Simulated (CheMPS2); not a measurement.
# DMRG/STO-6G run of CHCl (SMILES [CH]Cl), part 2 of 2

CheMPS2 1.8.12. Earlier steps stand in the parts before.

### Step 3. The doublet anion: the energy at DMRG/STO-6G

prepare.py reads:

```python
from pyscf import ao2mo, cc, dft, gto, mcscf, mp, scf
from pyscf.tools import fcidump

geom = """
C     -0.41458701    -0.65367516    -0.29313432
Cl     2.20345846    -0.03845593     1.20332090
H     -1.78887144     0.69213109    -0.91018659
"""
mol = gto.M(
    atom=geom,
    basis="sto-6g",
    unit="bohr",
    charge=-1,
    spin=1,
    verbose=3,
)
print("basis functions          = %d" % (mol.nao))
mf = scf.ROHF(mol)
mf.conv_tol = 1e-10
mf.max_cycle = 200
mf.kernel()
if not mf.converged:
    mf = mf.newton().run(mf.mo_coeff, mf.mo_occ)
print("E(HF)                    = %.10f" % (mf.e_tot))
ref = scf.UHF(mol).run(mf.make_rdm1(), conv_tol=1e-10)
pt = mp.MP2(ref, frozen=6).run()
mycc = cc.CCSD(ref, frozen=6)
mycc.max_cycle = 150
mycc.kernel()
print(f"E(MP2)                   = {pt.e_tot:.10f}")
if mycc.converged:
    print(f"CCSD total energy        = {mycc.e_tot:.10f}")
    print("E(CCSD(T))               = %.10f" % (mycc.e_tot + mycc.ccsd_t()))
ks = dft.UKS(mol, xc="lda,vwn5").set(conv_tol=1e-9, verbose=3).run(mf.make_rdm1())
if ks.converged:
    print("E(SVWN5)                 = %.8f" % (ks.e_tot))
ks = dft.UKS(mol, xc="camb3lyp").set(conv_tol=1e-9, verbose=3).run(mf.make_rdm1())
if ks.converged:
    print("E(CAM-B3LYP)             = %.8f" % (ks.e_tot))
ks = dft.UKS(mol, xc="tpss").set(conv_tol=1e-9, verbose=3).run(mf.make_rdm1())
if ks.converged:
    print(f"E(TPSS)                  = {ks.e_tot:.8f}")
ks = dft.UKS(mol, xc="hse06").set(conv_tol=1e-9, verbose=3).run(mf.make_rdm1())
if ks.converged:
    print("E(HSE06)                 = %.8f" % (ks.e_tot))
ks = dft.UKS(mol, xc="r2scan").set(conv_tol=1e-9, verbose=3).run(mf.make_rdm1())
if ks.converged:
    print("E(r2SCAN)                = %.8f" % (ks.e_tot))
occ_no, mo = mcscf.addons.make_natural_orbitals(mp.MP2(mf.to_uhf(), frozen=6).run())
mf.mo_coeff = mo
cas = mcscf.CASCI(mf, 9, 13)
h1, ecore = cas.get_h1eff()
fcidump.from_integrals("FCIDUMP", h1, cas.get_h2eff(), 9, 13, nuc=ecore, ms=1)
ci = mcscf.CASCI(mf, 9, (7, 6))
ci.fix_spin_(ss=0.75)
ci.fcisolver.conv_tol = 1e-10
ci.fcisolver.max_cycle = 200
ci.kernel()
print(f"exact diagonalisation    = {ci.e_tot:.10f}")
```

chemps2.input reads:

```
FCIDUMP = FCIDUMP
GROUP = 0
MULTIPLICITY = 2
NELECTRONS = 13
IRREP = 0
EXCITATION = 0
SWEEP_STATES = 50, 75, 100, 100
SWEEP_ENERGY_CONV = 1e-04, 1e-04, 1e-04, 1e-06
SWEEP_MAX_SWEEPS = 3, 4, 4, 6
SWEEP_NOISE_PREFAC = 0.05, 0.05, 0.005, 0.0
SWEEP_DVDSON_RTOL = 3e-05, 3e-05, 3e-05, 3e-06
NOCC = 0
NACT = 9
NVIR = 0
MOLCAS_FIEDLER = TRUE
PRINT_CORR = TRUE
TMP_FOLDER = .
```

On the command line:

```
$ python prepare.py && chemps2 --file=chemps2.input
```

Standard output:

```text
$ python prepare.py
basis functions          = 15
converged SCF energy = -495.999707563412
E(HF)                    = -495.9997075634
converged SCF energy = -496.002464937104  <S^2> = 0.75927812  2S+1 = 2.0092567
E(UMP2) = -496.028596502815  E_corr = -0.0261315657110967
E(SCS-UMP2) = -496.032346864404  E_corr = -0.0298819272999903
E(UCCSD) = -496.0407861637892  E_corr = -0.03832122668479105
E(MP2)                   = -496.0285965028
CCSD total energy        = -496.0407861638
UCCSD(T) correction = -0.000279604687292465
E(CCSD(T))               = -496.0410657685
converged SCF energy = -494.940906280462  <S^2> = 0.75152008  2S+1 = 2.0015195
E(SVWN5)                 = -494.94090628
converged SCF energy = -496.849389923292  <S^2> = 0.75348799  2S+1 = 2.003485
E(CAM-B3LYP)             = -496.84938992
converged SCF energy = -496.923707399172  <S^2> = 0.75478536  2S+1 = 2.0047796
E(TPSS)                  = -496.92370740
converged SCF energy = -496.718165795979  <S^2> = 0.75445617  2S+1 = 2.0044512
E(HSE06)                 = -496.71816580
converged SCF energy = -496.859213959363  <S^2> = 0.75717787  2S+1 = 2.007165
E(r2SCAN)                = -496.85921396
E(UMP2) = -496.026443074532  E_corr = -0.0267355111200704
E(SCS-UMP2) = -496.030268763559  E_corr = -0.0305612001465412
CASCI E = -496.041148193927  E(CI) = -32.8747692385026  S^2 = 0.7500000
exact diagonalisation    = -496.0411481939

$ chemps2 --file=chemps2.input

Running chemps2 version 1.8.12 () with the following options:

   FCIDUMP            = FCIDUMP
   GROUP              = c1
   MULTIPLICITY       = 2
   NELECTRONS         = 13
   IRREP              = A
   EXCITATION         = 0
   SWEEP_STATES       = [ 50 ; 75 ; 100 ; 100 ]
   SWEEP_ENERGY_CONV  = [ 0.0001 ; 0.0001 ; 0.0001 ; 1e-06 ]
   SWEEP_MAX_SWEEPS   = [ 3 ; 4 ; 4 ; 6 ]
   SWEEP_NOISE_PREFAC = [ 0.05 ; 0.05 ; 0.005 ; 0 ]
   SWEEP_DVDSON_RTOL  = [ 3e-05 ; 3e-05 ; 3e-05 ; 3e-06 ]
   NOCC               = [ 0 ]
   NACT               = [ 9 ]
   NVIR               = [ 0 ]
   MOLCAS_2RDM        =
   MOLCAS_3RDM        =
   MOLCAS_F4RDM       =
   MOLCAS_FOCK        =
   MOLCAS_FIEDLER     = TRUE
   MOLCAS_MPS         = FALSE
   MOLCAS_STATE_AVG   = FALSE
   PRINT_CORR         = TRUE
   TMP_FOLDER         = .

CheMPS2::Hamiltonian : Reading FCIDUMP file FCIDUMP
CheMPS2::Hamiltonian : Finished reading FCIDUMP file FCIDUMP
   EdmistonRuedenberg::FiedlerGlobal : Cost function at start = 26.278199440953
   EdmistonRuedenberg::FiedlerGlobal : Cost function at end   = 19.5504084360148
   EdmistonRuedenberg::FiedlerGlobal : Reordering = [ 1, 2, 0, 4, 7, 8, 3, 6, 5 ].

   CheMPS2: a spin-adapted implementation of DMRG for ab initio quantum chemistry

   Stats: nIt(DAVIDSON) = 15
Energy at sites (7, 8) is -494.016007355448
   Stats: nIt(DAVIDSON) = 25
Energy at sites (6, 7) is -494.7674183389
   Stats: nIt(DAVIDSON) = 37
Energy at sites (5, 6) is -495.891405506693
   Stats: nIt(DAVIDSON) = 13
Energy at sites (4, 5) is -496.034865163085
   Stats: nIt(DAVIDSON) = 9
Energy at sites (3, 4) is -496.041094928328
   Stats: nIt(DAVIDSON) = 1
Energy at sites (2, 3) is -496.041094925786
   Stats: nIt(DAVIDSON) = 1
Energy at sites (1, 2) is -496.041094925786
******************************************************************
***  Information on left sweep 0 of instruction 0:
***     Elapsed wall time        = 0.300347 seconds
***     Minimum energy           = -496.041094928328
***     Maximum discarded weight = 0
******************************************************************
   Stats: nIt(DAVIDSON) = 1
Energy at sites (0, 1) is -496.041094925786
   Stats: nIt(DAVIDSON) = 1
Energy at sites (1, 2) is -496.041094925786
   Stats: nIt(DAVIDSON) = 1
Energy at sites (2, 3) is -496.041094925786
   Stats: nIt(DAVIDSON) = 2
Energy at sites (3, 4) is -496.041094928529
   Stats: nIt(DAVIDSON) = 7
Energy at sites (4, 5) is -496.041147783164
   Stats: nIt(DAVIDSON) = 4
Energy at sites (5, 6) is -496.041148116674
   Stats: nIt(DAVIDSON) = 1
Energy at sites (6, 7) is -496.041148116674
******************************************************************
***  Information on right sweep 0 of instruction 0:
***     Elapsed wall time        = 0.073069 seconds
***     Minimum energy           = -496.041148116674
***     Maximum discarded weight = 2.34826978243274e-08
***     Energy difference with respect to previous leftright sweep = 496.041148116674
******************************************************************
[... 7 site updates ...]
******************************************************************
***  Information on left sweep 1 of instruction 0:
***     Elapsed wall time        = 0.043483 seconds
***     Minimum energy           = -496.041148193368
***     Maximum discarded weight = 2.34217147807186e-08
******************************************************************
[... 7 site updates ...]
******************************************************************
***  Information on right sweep 1 of instruction 0:
***     Elapsed wall time        = 0.047174 seconds
***     Minimum energy           = -496.041148193624
***     Maximum discarded weight = 2.33559618515449e-08
***     Energy difference with respect to previous leftright sweep = 8.30937096907292e-10
******************************************************************
***  Information on completed instruction 0:
***     The reduced virtual dimension DSU(2)               = 50
***     The total number of reduced MPS variables          = 3079
***     Minimum energy encountered during all instructions = -496.041148193624
***     Minimum energy encountered during the last sweep   = -496.041148193624
***     Maximum discarded weight during the last sweep     = 2.33559618515449e-08
******************************************************************
[... 7 site updates ...]
******************************************************************
***  Information on left sweep 0 of instruction 1:
***     Elapsed wall time        = 0.044793 seconds
***     Minimum energy           = -496.041148193909
***     Maximum discarded weight = 0
******************************************************************
[... 7 site updates ...]
******************************************************************
***  Information on right sweep 0 of instruction 1:
***     Elapsed wall time        = 0.030605 seconds
***     Minimum energy           = -496.041148193909
***     Maximum discarded weight = 0
***     Energy difference with respect to previous leftright sweep = 7.6404091942095e-08
******************************************************************
***  Information on completed instruction 1:
***     The reduced virtual dimension DSU(2)               = 75
***     The total number of reduced MPS variables          = 3705
***     Minimum energy encountered during all instructions = -496.041148193909
***     Minimum energy encountered during the last sweep   = -496.041148193909
***     Maximum discarded weight during the last sweep     = 0
******************************************************************
[... 7 site updates ...]
******************************************************************
***  Information on left sweep 0 of instruction 2:
***     Elapsed wall time        = 0.030754 seconds
***     Minimum energy           = -496.041148193909
***     Maximum discarded weight = 0
******************************************************************
[... 7 site updates ...]
******************************************************************
***  Information on right sweep 0 of instruction 2:
***     Elapsed wall time        = 0.030396 seconds
***     Minimum energy           = -496.041148193909
***     Maximum discarded weight = 0
***     Energy difference with respect to previous leftright sweep = 5.6843418860808e-14
******************************************************************
***  Information on completed instruction 2:
***     The reduced virtual dimension DSU(2)               = 100
***     The total number of reduced MPS variables          = 3705
***     Minimum energy encountered during all instructions = -496.041148193909
***     Minimum energy encountered during the last sweep   = -496.041148193909
***     Maximum discarded weight during the last sweep     = 0
******************************************************************
[... 7 site updates ...]
******************************************************************
***  Information on left sweep 0 of instruction 3:
***     Elapsed wall time        = 0.045457 seconds
***     Minimum energy           = -496.041148193941
***     Maximum discarded weight = 0
******************************************************************
[... 7 site updates ...]
******************************************************************
***  Information on right sweep 0 of instruction 3:
***     Elapsed wall time        = 0.030573 seconds
***     Minimum energy           = -496.041148193941
***     Maximum discarded weight = 0
***     Energy difference with respect to previous leftright sweep = 3.16049408866093e-11
******************************************************************
***  Information on completed instruction 3:
***     The reduced virtual dimension DSU(2)               = 100
***     The total number of reduced MPS variables          = 3705
***     Minimum energy encountered during all instructions = -496.041148193941
***     Minimum energy encountered during the last sweep   = -496.041148193941
***     Maximum discarded weight during the last sweep     = 0
******************************************************************
********************************************
***  2-RDM and Correlations calculation  ***
********************************************
   N(N-1)                     = 156
   Double trace of DMRG 2-RDM = 156
   Econst + 0.5 * trace(2DM-A * Ham) = -496.041148193941
   NOON of irrep A = [ 1.9998246121592 , 1.99947756106125 , 1.99809626778145 , 1.98846378404425 , 1.98528100033066 , 1.97810441642146 , 1.00165257656361 , 0.0293607529368853 , 0.0197390287012291 ].
   Single-orbital entropies (Hamiltonian index order is used!) = [ 0.00136297518354148 , 0.00442877014685594 , 0.0159787005478418 , 0.0605029472948361 , 0.0633975120669154 , 0.0801582576382627 , 0.705691657507337 , 0.128045376081148 , 0.0892366766013241 ].
   Idistance(0) = 0.341997071982189
   Idistance(1) = 0.894350442804668
   Idistance(2) = 3.10002794968319
***************************************************
***  Timing information 2-RDM and Correlations  ***
***************************************************
***     Elapsed wall time        = 0.030496 seconds
***************************************************
--------------------------------------------------------
Spin correlation function = 4 * ( < S_i^z S_j^z > - < S_i^z > * < S_j^z > )
Hamiltonian index order is used!

   Columns 1 to 8

    0.000051    0.000000   -0.000001   -0.000002   -0.000009   -0.000001    0.000003   -0.000021
    0.000000    0.000362   -0.000004   -0.000010   -0.000004   -0.000037   -0.000022   -0.000093
   -0.000001   -0.000004    0.001883   -0.000014   -0.000195   -0.000072   -0.000000    0.000133
   -0.000002   -0.000010   -0.000014    0.005907   -0.000208   -0.000211   -0.003537    0.001638
   -0.000009   -0.000004   -0.000195   -0.000208    0.004511   -0.001685   -0.000650   -0.000835
   -0.000001   -0.000037   -0.000072   -0.000211   -0.001685    0.004065   -0.001138   -0.000437
    0.000003   -0.000022   -0.000000   -0.003537   -0.000650   -0.001138    0.998117   -0.003560
   -0.000021   -0.000093    0.000133    0.001638   -0.000835   -0.000437   -0.003560    0.013914
   -0.000006   -0.000201    0.000078   -0.000305   -0.000991    0.000417   -0.000758   -0.005803

   Columns 9 to 9

   -0.000006
   -0.000201
    0.000078
   -0.000305
   -0.000991
    0.000417
   -0.000758
   -0.005803
    0.008271

--------------------------------------------------------
Spin-flip correlation function = < S_i^+ S_j^- > + < S_i^- S_j^+ >
Hamiltonian index order is used!

   Columns 1 to 8

    0.000051    0.000000   -0.000001   -0.000002   -0.000009   -0.000001    0.000003   -0.000021
    0.000000    0.000362   -0.000004   -0.000010   -0.000004   -0.000037   -0.000022   -0.000093
   -0.000001   -0.000004    0.001883   -0.000014   -0.000195   -0.000072   -0.000000    0.000133
   -0.000002   -0.000010   -0.000014    0.005907   -0.000208   -0.000211   -0.003537    0.001638
   -0.000009   -0.000004   -0.000195   -0.000208    0.004511   -0.001685   -0.000650   -0.000835
   -0.000001   -0.000037   -0.000072   -0.000211   -0.001685    0.004065   -0.001138   -0.000437
    0.000003   -0.000022   -0.000000   -0.003537   -0.000650   -0.001138    0.998117   -0.003560
   -0.000021   -0.000093    0.000133    0.001638   -0.000835   -0.000437   -0.003560    0.013914
   -0.000006   -0.000201    0.000078   -0.000305   -0.000991    0.000417   -0.000758   -0.005803

   Columns 9 to 9

   -0.000006
   -0.000201
    0.000078
   -0.000305
   -0.000991
    0.000417
   -0.000758
   -0.005803
    0.008271

--------------------------------------------------------
Density correlation function = < n_i n_j > - < n_i > * < n_j >
Hamiltonian index order is used!

   Columns 1 to 8

    0.000345    0.000003    0.000007    0.000006    0.000009    0.000004   -0.000007   -0.000240
    0.000003    0.000731    0.000030    0.000013    0.000261    0.000037   -0.000030   -0.000626
    0.000007    0.000030    0.002260    0.000019    0.001453    0.000156   -0.001819   -0.001356
    0.000006    0.000013    0.000019    0.017629    0.000260    0.000324   -0.000021   -0.006308
    0.000009    0.000261    0.001453    0.000260    0.024263    0.001819   -0.001455   -0.014645
    0.000004    0.000037    0.000156    0.000324    0.001819    0.039236   -0.000158   -0.028319
   -0.000007   -0.000030   -0.001819   -0.000021   -0.001455   -0.000158    0.001879    0.000994
   -0.000240   -0.000626   -0.001356   -0.006308   -0.014645   -0.028319    0.000994    0.043912
   -0.000127   -0.000419   -0.000751   -0.011923   -0.011966   -0.013098    0.000617    0.006588

   Columns 9 to 9

   -0.000127
   -0.000419
   -0.000751
   -0.011923
   -0.011966
   -0.013098
    0.000617
    0.006588
    0.031080

--------------------------------------------------------
Singlet diradical correlation function = < d_i,up d_j,down > + < d_i,down d_j,up > - < d_i,up > * < d_j,down > - < d_i,down > * < d_j,up >
Hamiltonian index order is used!

   Columns 1 to 8

   -0.000000    0.000001    0.000004    0.000005    0.000010    0.000003   -0.000005    0.000027
    0.000001   -0.000000    0.000017    0.000012    0.000126    0.000040   -0.000004    0.000163
    0.000004    0.000017   -0.000002    0.000012    0.000789    0.000117   -0.000940    0.000433
    0.000005    0.000012    0.000012   -0.000017    0.000283    0.000297    0.001763    0.001845
    0.000010    0.000126    0.000789    0.000283   -0.000010    0.001764   -0.000366    0.001695
    0.000003    0.000040    0.000117    0.000297    0.001764   -0.000008    0.000488    0.001564
   -0.000005   -0.000004   -0.000940    0.001763   -0.000366    0.000488   -0.498119    0.001281
    0.000027    0.000163    0.000433    0.001845    0.001695    0.001564    0.001281   -0.000097
    0.000015    0.000218    0.000261    0.000355    0.001868    0.000733    0.000079    0.006146

   Columns 9 to 9

    0.000015
    0.000218
    0.000261
    0.000355
    0.001868
    0.000733
    0.000079
    0.006146
   -0.000034

--------------------------------------------------------
Two-orbital mutual information = 0.5 * ( s1(i) + s1(j) - s2(i,j) ) * ( 1 - delta(i,j) )
Hamiltonian index order is used!

   Columns 1 to 8

    0           0.000060    0.000070    0.000077    0.000233    0.000022    0.000013    0.000450
    0.000060    0           0.000105    0.000109    0.000802    0.000242    0.000045    0.000965
    0.000070    0.000105    0           0.000087    0.003629    0.000223    0.007457    0.002013
    0.000077    0.000109    0.000087    0           0.001950    0.001691    0.001319    0.012742
    0.000233    0.000802    0.003629    0.001950    0           0.005999    0.003501    0.018621
    0.000022    0.000242    0.000223    0.001691    0.005999    0           0.000407    0.036508
    0.000013    0.000045    0.007457    0.001319    0.003501    0.000407    0           0.002329
    0.000450    0.000965    0.002013    0.012742    0.018621    0.036508    0.002329    0
    0.000203    0.000804    0.001067    0.016774    0.016459    0.015190    0.000960    0.017869

   Columns 9 to 9

    0.000203
    0.000804
    0.001067
    0.016774
    0.016459
    0.015190
    0.000960
    0.017869
    0

--------------------------------------------------------
```

Wall time 5.8 s (1 thread of AMD EPYC 9R45 (Zen 5), shared host); peak memory 0.17 GiB.

### Step 4. Outcome

The summary covers parts 1 to 2.

At DMRG/STO-6G, 6 core orbitals frozen:

| quantity | value |
| --- | --- |
| run 1, DMRG/STO-6G: total energy | -496.26390 Eh |
| doublet anion: total energy | -496.04115 Eh |
| vertical electron affinity (to the doublet anion) | -6.061 eV |

What this shows: The anion lies 6.06 eV (140 kcal/mol) above the neutral: the electron isn't bound at this level, and such a value depends on the basis. Without diffuse functions anions come out too high. In a minimal basis such a difference can be off by several eV, whatever the method.
